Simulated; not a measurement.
## Nudged elastic band run: FH5SSi

The input (input.yaml):

```yaml
crystal:
  periodic: [false, false, false]
  atoms:
    - { symbol: Si, position_ang: [0.518141, 0.087175, -0.22893] }
    - { symbol: F, position_ang: [0.082784, -0.179729, 1.307405] }
    - { symbol: H, position_ang: [1.999572, 0.006992, -0.313318] }
    - { symbol: H, position_ang: [0.056612, 1.438036, -0.6355] }
    - { symbol: H, position_ang: [-0.096271, -0.954194, -1.091274] }
    - { symbol: S, position_ang: [-3.417176, 0.060337, 1.244883] }
    - { symbol: H, position_ang: [-3.581329, -1.270205, 1.134938] }
    - { symbol: H, position_ang: [-2.150133, -0.061214, 1.682294] }
basis:
  gaussian: { orbitals: "6-31G*" }
hamiltonian:
  xc: pbe0
neb:
  order_check: false
  images: 5
  f_tol: 0.05
  max_iterations: 60
  final_atoms:
    - { symbol: Si, position_ang: [-0.39187469, -0.10743129, -0.52852764] }
    - { symbol: F, position_ang: [-0.32721624, 0.7168906, 2.63625594] }
    - { symbol: H, position_ang: [0.5872965, -0.92857147, 0.22358288] }
    - { symbol: H, position_ang: [-0.03579074, 1.32919494, -0.50658784] }
    - { symbol: H, position_ang: [-0.49352961, -0.60486658, -1.92659407] }
    - { symbol: S, position_ang: [-2.34343318, -0.18962032, 0.41256857] }
    - { symbol: H, position_ang: [-2.42566753, -1.53031909, 0.50199627] }
    - { symbol: H, position_ang: [-1.1575845, 0.44192121, 2.28780389] }
  initial_path:
    images:
      - { positions_ang: [[0.518141, 0.087175, -0.22893], [0.082784, -0.179729, 1.307405], [1.999572, 0.006992, -0.313318], [0.056612, 1.438036, -0.6355], [-0.096271, -0.954194, -1.091274], [-3.417176, 0.060337, 1.244883], [-3.581329, -1.270205, 1.134938], [-2.150133, -0.061214, 1.682294]] }
      - { positions_ang: [[0.34375657, 0.06208168, -0.154961], [0.060738, -0.12763773, 1.51578133], [1.78846521, 0.01428425, -0.37832436], [-0.19721407, 1.36131831, -0.57824035], [-0.29461611, -1.02762268, -0.89661375], [-3.05500701, 0.03489194, 1.09469385], [-3.41758092, -1.13968988, 0.75492265], [-1.81634168, -0.05042789, 1.74323962]] }
      - { positions_ang: [[0.16937214, 0.03698836, -0.08099199], [0.03869201, -0.07554646, 1.72415766], [1.57735843, 0.0215765, -0.44333071], [-0.45104014, 1.28460063, -0.52098069], [-0.49296121, -1.10105137, -0.7019535], [-2.69283802, 0.00944689, 0.9445047], [-3.25383285, -1.00917477, 0.37490729], [-1.48255035, -0.03964177, 1.80418524]] }
      - { positions_ang: [[-0.00501229, 0.01189504, -0.00702299], [0.01664601, -0.0234552, 1.93253399], [1.36625164, 0.02886876, -0.50833707], [-0.70486622, 1.20788294, -0.46372104], [-0.69130632, -1.17448005, -0.50729325], [-2.33066903, -0.01599817, 0.79431554], [-3.09008477, -0.87865965, -0.00510806], [-1.14875903, -0.02885566, 1.86513086]] }
      - { positions_ang: [[-0.13396642, -0.02788041, -0.18085787], [-0.09797474, 0.22332674, 2.16710798], [1.10659993, -0.29027799, -0.26436375], [-0.48184106, 1.24832027, -0.47800997], [-0.62538075, -0.98460889, -0.98039352], [-2.33492375, -0.07387222, 0.66706655], [-2.86861236, -1.09587946, 0.16392672], [-1.15170085, 0.12806996, 2.00602187]] }
      - { positions_ang: [[-0.26292056, -0.06765585, -0.35469275], [-0.21259549, 0.47010867, 2.40168196], [0.84694821, -0.60942473, -0.02039044], [-0.2588159, 1.28875761, -0.49229891], [-0.55945518, -0.79473774, -1.45349379], [-2.33917846, -0.13174627, 0.53981756], [-2.64713994, -1.31309928, 0.33296149], [-1.15464268, 0.28499559, 2.14691288]] }
      - { positions_ang: [[-0.39187469, -0.10743129, -0.52852764], [-0.32721624, 0.7168906, 2.63625594], [0.5872965, -0.92857147, 0.22358288], [-0.03579074, 1.32919494, -0.50658784], [-0.49352961, -0.60486658, -1.92659407], [-2.34343318, -0.18962032, 0.41256857], [-2.42566753, -1.53031909, 0.50199627], [-1.1575845, 0.44192121, 2.28780389]] }
```

Launched with:

```bash
$ dft run input.yaml --threads 1 --pin off --max-ram 2048MiB --backend cpu --events-out ev --progress --plain --runs-dir out
```

Output, in part (warnings, iteration lines, the closing report on the highest movable image, with atoms numbered from 0):

```
NEB end point (image 0): max|allowed force component| = 2.808e-2 eV/Å (the criterion of neb.relax_end_points is 1.000e-2)
NEB end point (image 6): max|allowed force component| = 2.586e-2 eV/Å (the criterion of neb.relax_end_points is 1.000e-2)
NEB iter   1: max|band force component| = 6.645e0 eV/Å  barrier→ = 3.7329 eV  barrier← = 3.0265 eV  Δτ_max = 0.2000 Å  (166 SCF iters)
NEB iter   2: max|band force component| = 2.414e0 eV/Å  barrier→ = 2.3955 eV  barrier← = 1.6891 eV  Δτ_max = 0.2000 Å  (137 SCF iters)
NEB iter   3: max|band force component| = 1.233e0 eV/Å  barrier→ = 1.8029 eV  barrier← = 1.0965 eV  Δτ_max = 0.2000 Å  (133 SCF iters)
NEB iter   4: max|band force component| = 1.218e0 eV/Å  barrier→ = 1.6062 eV  barrier← = 0.8998 eV  Δτ_max = 0.1968 Å  (135 SCF iters)
NEB iter   5: max|band force component| = 8.296e-1 eV/Å  barrier→ = 1.4663 eV  barrier← = 0.7599 eV  Δτ_max = 0.2000 Å  (129 SCF iters)
NEB iter   6: max|band force component| = 8.307e-1 eV/Å  barrier→ = 1.4793 eV  barrier← = 0.7729 eV  Δτ_max = 0.1004 Å  (134 SCF iters)
NEB iter   7: max|band force component| = 5.814e-1 eV/Å  barrier→ = 1.4726 eV  barrier← = 0.7662 eV  CI = image 4  Δτ_max = 0.2000 Å  (133 SCF iters)
NEB iter   8: max|band force component| = 1.306e0 eV/Å  barrier→ = 1.7808 eV  barrier← = 1.0743 eV  CI = image 4  Δτ_max = 0.1004 Å  (140 SCF iters)
NEB iter   9: max|band force component| = 6.538e-1 eV/Å  barrier→ = 1.7814 eV  barrier← = 1.0750 eV  CI = image 4  Δτ_max = 0.0621 Å  (133 SCF iters)
NEB iter  10: max|band force component| = 1.750e-1 eV/Å  barrier→ = 1.7730 eV  barrier← = 1.0666 eV  CI = image 4  Δτ_max = 0.0520 Å  (135 SCF iters)
NEB iter  11: max|band force component| = 9.642e-2 eV/Å  barrier→ = 1.7694 eV  barrier← = 1.0630 eV  CI = image 4  Δτ_max = 0.0294 Å  (125 SCF iters)
NEB iter  12: max|band force component| = 6.819e-2 eV/Å  barrier→ = 1.7684 eV  barrier← = 1.0620 eV  CI = image 4  Δτ_max = 0.0107 Å  (125 SCF iters)
NEB iter  13: max|band force component| = 2.162e-2 eV/Å  barrier→ = 1.7682 eV  barrier← = 1.0618 eV  CI = image 4  Δτ_max = 0.0000 Å  (227 SCF iters)
Total energy: -21499.56135154 eV, -790.0943067429 hartree
Atom 0 at    -0.220172     0.027103    -0.144370 Å, force    -0.001089    -0.002292    -0.015689 eV/Å
Atom 1 at    -0.174783     0.074083     1.802056 Å, force    -0.014972     0.000065     0.009655 eV/Å
Atom 2 at     1.202574    -0.386372     0.047415 Å, force    -0.008380     0.002387     0.000835 eV/Å
Atom 3 at    -0.257669     1.453249    -0.541467 Å, force    -0.000601    -0.008426     0.004241 eV/Å
Atom 4 at    -0.636905    -0.886264    -1.251311 Å, force     0.005094     0.006000     0.007895 eV/Å
Atom 5 at    -2.511531     0.041541     0.672837 Å, force     0.007001    -0.000021     0.011417 eV/Å
Atom 6 at    -2.707997    -1.290395     0.694960 Å, force     0.001990     0.002362    -0.000891 eV/Å
Atom 7 at    -1.281317     0.094253     1.820379 Å, force     0.010957    -0.000074    -0.017464 eV/Å
Dipole moment:    -0.004572    -0.212838     0.052549 e Å
```

It converged. A vibrational analysis at the climbing image gives one clearly imaginary mode, 590i cm⁻¹: a first-order saddle point. The orbitals stay closed-shell, which can raise the energy where a bond breaks towards radicals; this wasn't checked here.

Final band (atoms are numbered from 1 in the order of the input):

```
image  path coordinate (Å)  energy (eV)  Si1–F2 (Å)  S6–H8 (Å)  Si1–S6 (Å)
    0                 0.00         0.00        1.62       1.35        4.20
    1                 0.68         0.00        1.62       1.35        3.90
    2                 1.37         0.09        1.62       1.35        3.41
    3                 2.05         0.71        1.67       1.38        2.84
    4                 2.74         1.77        1.95       1.68        2.43
    5                 3.70         0.98        2.73       2.05        2.20
    6                 4.66         0.71        3.27       2.31        2.17
```

The run took 3.5 min on 1 thread of AMD EPYC 7R43 64-Core Processor (Zen 3), on a shared host, peak memory 0.14 GiB.
